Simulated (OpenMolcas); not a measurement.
**HF (SMILES F), step by step**

We compute a series of 9 runs (HF/3-21G, CASSCF(8,5)/3-21G, CASPT2(8,5)/3-21G, CASPT2[IPEA 0](8,5)/3-21G, SC-NEVPT2(8,5)/3-21G, PC-NEVPT2(8,5)/3-21G, MC-PDFT[tPBE](8,5)/3-21G, MRCI(8,5)/3-21G, and more) of HF. 

The results are computed with OpenMolcas 26.06.

1 further run of the same task is left out (set aside as unsound or not needed).

**1. The molecule**

The species is HF (2 atoms), meant as a singlet with charge 0. SMILES: `F`. The F1–H2 distance was set to 2.300 Å, away from the relaxed value.

**2. The energy at HF/3-21G (run 1)**

Contents of step1.inp:

```
* FH Hartree-Fock

&GATEWAY
  BasLib=$CurrDir
  BasisSet
  F.3-21G....
  F1 -1.559998 0.578399 -0.785599 angstrom
  End of Basis
  BasisSet
  H.3-21G....
  H2 0.390000 -0.144600 0.196400 angstrom
  End of Basis

&SEWARD

&SCF
  PrOrbitals=1 1
```

The basis set 3-21G is read from a file made from the Basis Set Exchange's data (not shown).

Run with:

```console
$ export MOLCAS_MEM=1860
$ pymolcas step1.inp > step1.log
```

The log of the run:

```text
--- Start Module: gateway ---
[...]
--- Stop Module: gateway /rc=_RC_ALL_IS_WELL_ ---
--- Start Module: seward ---
[...]
      Basis functions           11
--- Stop Module: seward /rc=_RC_ALL_IS_WELL_ ---
--- Start Module: scf ---
[...]
       Convergence after  10 Iterations
[...]
::    Total SCF energy                                -99.1642789963
[...]
      Total spin, S                                     0.0000000000
[...]
      Total electronic charge=   10.000000
      Total            charge=   -0.000000
[...]
      Dipole Moment (debye):
      Origin of the operator (angstrom)=   -1.4618    0.5420   -0.7361
                   X=  2.5530E+00               Y= -9.4657E-01               Z=  1.2857E+00           Total=  3.0111E+00
      Quadrupole Moment (debye*angstrom):
[...]
--- Stop Module: scf /rc=_RC_ALL_IS_WELL_ ---
[...]
```

Run time: 1.6 s. Hardware: 1 thread of Arm Neoverse V1, shared host; peak memory 0.37 GiB.

**3. The energy at CASSCF(8,5)/3-21G (run 2)**

Contents of step2.input:

```
&GATEWAY
BasLib
$CurrDir
BasisSet
F.3-21G....
F1 -1.559998 0.578399 -0.785599 angstrom
End of Basis
BasisSet
H.3-21G....
H2 0.390000 -0.144600 0.196400 angstrom
End of Basis
&SEWARD
&RASSCF
FileOrb
$CurrDir/step1.ScfOrb
Spin
1
Nactel
8 0 0
Inactive
1
Ras2
5
OrbListing
Nothing
```

The basis set 3-21G is read from a file made from the Basis Set Exchange's data (not shown).

Run with:

```console
$ export MOLCAS_MEM=1860
$ pymolcas step2.input > step2.log
```

The log of the run:

```text
--- Start Module: gateway ---
[...]
--- Stop Module: gateway /rc=_RC_ALL_IS_WELL_ ---
--- Start Module: seward ---
[...]
      Basis functions           11
--- Stop Module: seward /rc=_RC_ALL_IS_WELL_ ---
--- Start Module: rasscf ---
[...]
      Number of active orbitals                  5
[...]
      Spin quantum number                      0.0
[...]
      Active orbitals                            5
[...]
      Number of CSFs                            15
[...]
      Number of root(s) required                 1
[...]
      Convergence after  8 iterations
[...]
      printout of CI-coefficients larger than  0.05 for root  1
      energy=     -99.347628
      conf/sym  11111     Coeff  Weight
             1  22220  -0.80625 0.65004
             4  22202   0.59150 0.34987
      Natural orbitals and occupation numbers for root  1
      sym 1:   1.999926   1.999953   1.999953   1.300253   0.699916
      ************************************************************************************************************************
      *                                                    Final results                                                     *
[...]
::    RASSCF root number  1 Total energy:    -99.34762784
[...]
      Total electronic charge=   10.000000
      Total            charge=   -0.000000
[...]
      Dipole Moment (debye):
      Origin of the operator (angstrom)=   -1.4618    0.5420   -0.7361
                   X=  1.2454E-01               Y= -4.6176E-02               Z=  6.2718E-02           Total=  1.4689E-01
      Quadrupole Moment (debye*angstrom):
[...]
--- Stop Module: rasscf /rc=_RC_ALL_IS_WELL_ ---
[...]
```

It took 1.6 s on 1 thread of Arm Neoverse V1, shared host; peak memory 0.37 GiB.

**4. A single-point energy at CASPT2(8,5)/3-21G (run 3)**

Contents of step3.input:

```
&GATEWAY
  BasLib=$CurrDir
  BasisSet
  F.3-21G....
  F1 -1.559998 0.578399 -0.785599 angstrom
  End of Basis
  BasisSet
  H.3-21G....
  H2 0.390000 -0.144600 0.196400 angstrom
  End of Basis

&SEWARD

&RASSCF
  FileOrb=$CurrDir/step2.RasOrb
  Spin=1
  Nactel=8 0 0
  Inactive=1
  Ras2=5
  OrbListing=Nothing

&CASPT2
  IPEA=0.25
  Imaginary=0.1
  Frozen=1
```

The basis set 3-21G is read from a file made from the Basis Set Exchange's data (not shown).

Run with:

```console
$ export MOLCAS_MEM=1860
$ pymolcas step3.input > step3.log
```

The log of the run:

```text
--- Start Module: gateway ---
[...]
--- Stop Module: gateway /rc=_RC_ALL_IS_WELL_ ---
[...]
      Basis functions           11
[...]
--- Start Module: rasscf ---
[...]
      Number of active orbitals                  5
[...]
      Spin quantum number                      0.0
[...]
      Active orbitals                            5
[...]
      Number of CSFs                            15
[...]
      Number of root(s) required                 1
[...]
      Convergence after  4 iterations
[...]
      printout of CI-coefficients larger than  0.05 for root  1
      energy=     -99.347628
      conf/sym  11111     Coeff  Weight
             1  22220  -0.80625 0.65004
             4  22202   0.59150 0.34987
      Natural orbitals and occupation numbers for root  1
      sym 1:   1.999926   1.999953   1.999953   1.300253   0.699916
      ************************************************************************************************************************
      *                                                    Final results                                                     *
[...]
::    RASSCF root number  1 Total energy:    -99.34762784
[...]
      Total electronic charge=   10.000000
      Total            charge=   -0.000000
[...]
      Dipole Moment (debye):
      Origin of the operator (angstrom)=   -1.4618    0.5420   -0.7361
                   X=  1.2454E-01               Y= -4.6177E-02               Z=  6.2718E-02           Total=  1.4689E-01
      Quadrupole Moment (debye*angstrom):
[...]
--- Stop Module: rasscf /rc=_RC_ALL_IS_WELL_ ---
--- Start Module: caspt2 ---
[...]
 ###    WARNING: User changed nr of frozen orbitals.                         ###
 ###############################################################################
[...]
      E2 (Variational):          -0.0805757033
      Total energy:             -99.4282035403
[...]
      Reference weight:           0.98703
[...]
::    CASPT2 Root  1     Total energy:    -99.42820354
[...]
--- Stop Module: caspt2 /rc=_RC_ALL_IS_WELL_ ---
[...]
```

Wall time 1.6 s (1 thread of Arm Neoverse V1, shared host); peak memory 0.37 GiB.

Runs 4 to 8 aren't shown in full; the table further down has their settings and results.

**5. A single-point energy at MRACPF(8,5)/3-21G (run 9)**

Contents of step9.inp:

```
* FH MR-ACPF

&GATEWAY
  BASLIB=$CurrDir
  BASISSET
  F.3-21G....
  F1 -1.559998 0.578399 -0.785599 angstrom
  End of Basis
  BASISSET
  H.3-21G....
  H2 0.390000 -0.144600 0.196400 angstrom
  End of Basis

&SEWARD

&RASSCF
  FILEORB=$CurrDir/step2.RasOrb
  SPIN=1
  NACTEL=8 0 0
  INACTIVE=1
  RAS2=5
  ORBLISTING=Nothing

&MOTRA
  LUMORB
  FROZEN=1

&GUGA
  ELECTRONS=8
  SPIN=1
  INACTIVE=0
  ACTIVE=5
  CIALL=1

&MRCI
  ACPF
```

The basis set 3-21G is read from a file made from the Basis Set Exchange's data (not shown).

Run with:

```console
$ export MOLCAS_MEM=1860
$ pymolcas step9.inp > step9.log
```

The log of the run:

```text
--- Start Module: gateway ---
[...]
--- Stop Module: gateway /rc=_RC_ALL_IS_WELL_ ---
[...]
      Basis functions           11
[...]
      Number of active orbitals                  5
[...]
      Spin quantum number                      0.0
[...]
      Active orbitals                            5
[...]
      Number of CSFs                            15
[...]
      Number of root(s) required                 1
[...]
      Convergence after  4 iterations
[...]
      printout of CI-coefficients larger than  0.05 for root  1
      energy=     -99.347628
      conf/sym  11111     Coeff  Weight
             1  22220  -0.80625 0.65004
             4  22202   0.59150 0.34987
      Natural orbitals and occupation numbers for root  1
      sym 1:   1.999926   1.999953   1.999953   1.300253   0.699916
      ************************************************************************************************************************
      *                                                    Final results                                                     *
[...]
::    RASSCF root number  1 Total energy:    -99.34762784
[...]
      Dipole Moment (debye):
      Origin of the operator (angstrom)=   -1.4618    0.5420   -0.7361
                   X=  1.2454E-01               Y= -4.6177E-02               Z=  6.2718E-02           Total=  1.4689E-01
      Quadrupole Moment (debye*angstrom):
[...]
      *** WARNING: Default frozen orbitals is overwritten by user input.
      *** Default values:   1
[...]
--- Start Module: guga ---
[...]
--- Stop Module: guga /rc=_RC_ALL_IS_WELL_ ---
--- Start Module: mrci ---
[...]
       USE THE DEFAULT ACPF G-VALUE GFAC=  0.25000000000000000
[...]
    MR ACPF CALCULATION.
[...]
            REFERENCE CI ENERGY:   -99.34762784
[...]
        ACPF CORRELATION ENERGY:    -0.08416509
                    ACPF ENERGY:   -99.43179293
[...]
      Total electronic charge=   10.000000
      Total            charge=   -0.000000
[...]
  ACPF State   1     Total energy:    -99.43179293
[...]
--- Stop Module: mrci /rc=_RC_ALL_IS_WELL_ ---
[...]
```

Run time: 1.8 s. Hardware: 1 thread of Arm Neoverse V1, shared host; peak memory 0.37 GiB.

**6. The series**

| run | level | active rule | inactive | energy (Eh) | dipole moment (D) of the reference | wall time |
| --- | --- | --- | --- | --- | --- | --- |
| 1 | HF/3-21G | – | – | -99.164279 | 3.01 | 1.6 s |
| 2 | CASSCF(8,5)/3-21G | full valence | 1 | -99.347628 | 0.15 | 1.6 s |
| 3 | CASPT2(8,5)/3-21G | full valence | 1 | -99.428204 | 0.15 | 1.6 s |
| 4 | CASPT2[IPEA 0](8,5)/3-21G | full valence | 1 | -99.428741 | 0.15 | 1.6 s |
| 5 | SC-NEVPT2(8,5)/3-21G | full valence | 1 | -99.417372 | 0.15 | 1.6 s |
| 6 | PC-NEVPT2(8,5)/3-21G | full valence | 1 | -99.417584 | 0.15 | 1.6 s |
| 7 | MC-PDFT[tPBE](8,5)/3-21G | full valence | 1 | -99.574907 | 0.15 | 1.8 s |
| 8 | MRCI(8,5)/3-21G | full valence | 1 | -99.430902 | 0.15 | 1.8 s |
| 9 | MRACPF(8,5)/3-21G | full valence | 1 | -99.431793 | 0.15 | 1.8 s |

**7. What came out**

| quantity | value |
| --- | --- |
| run 9, MRACPF(8,5)/3-21G: total energy | -99.43179 Eh |
| run 9, MRACPF(8,5)/3-21G: dipole moment (CASSCF density) | 0.15 D |

**Reading.** Below the HF energy at the same shape and in the same basis (3-21G): CASSCF(8,5) -183.3 mEh; CASPT2(8,5) -263.9 mEh; CASPT2[IPEA 0](8,5) -264.5 mEh; SC-NEVPT2(8,5) -253.1 mEh; PC-NEVPT2(8,5) -253.3 mEh; MRCI(8,5) -266.6 mEh. Active-space methods hold only the correlation inside their space unless a perturbation or CI step follows. In run 1 a closed-shell determinant meets a far-stretched bond, which it describes badly. All runs together took 15 s, the longest 1.8 s.
